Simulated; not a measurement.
C4H8S can be A, `CC1CCS1`, or B, `C1CCSC1`.

Program: an electronic-structure code. Geometries: PBE0-D4/def2-TZVP. ΔE: electronic, gas phase. CCSD(T)/CBS adds triple-zeta CCSD(T) − MP2 to the extrapolated MP2 energy (def2 sets, frozen cores). DFT in def2-TZVPP. B3LYP here is the variant with VWN-RPA as its local correlation; programs differ in this.

(1) Which is lower in electronic energy at CCSD(T)/CBS, and by how much? (Best estimate.)

(2) Give E(B) − E(A) in kJ/mol with CCSD(T)/def2-TZVPP, B2PLYP, CCSD/def2-TZVPP, r2SCAN-D4, PBE0-D4, B3LYP, ωB97M-V. (Best estimate.)

Largest T1 diagnostic: 0.010.

Answers

(1) The program gave: B, by 61.6 kJ/mol.

(2) Computed: CCSD(T)/def2-TZVPP -60.7, B2PLYP -60.1, CCSD/def2-TZVPP -61.4, r2SCAN-D4 -62.9, PBE0-D4 -62.1, B3LYP -58.0, ωB97M-V -60.6. None reverses the order clearly.

From PBE to PBE0 (25 % exact exchange), in def2-TZVPP and without D4, E(B) − E(A) moves by −4.4 kJ/mol.

Wall-clock times of runs on species here (13 atoms): PBE0-D4/def2-TZVPP single point (2 runs), 3.5 to 5.5 s each; CCSD(T)/def2-TZVPP single point (2 runs), 3.8 to 5.7 min each. They ran on 4 threads of Arm Neoverse N1 or Arm Neoverse V2. The hosts were shared, and the program was a development build.
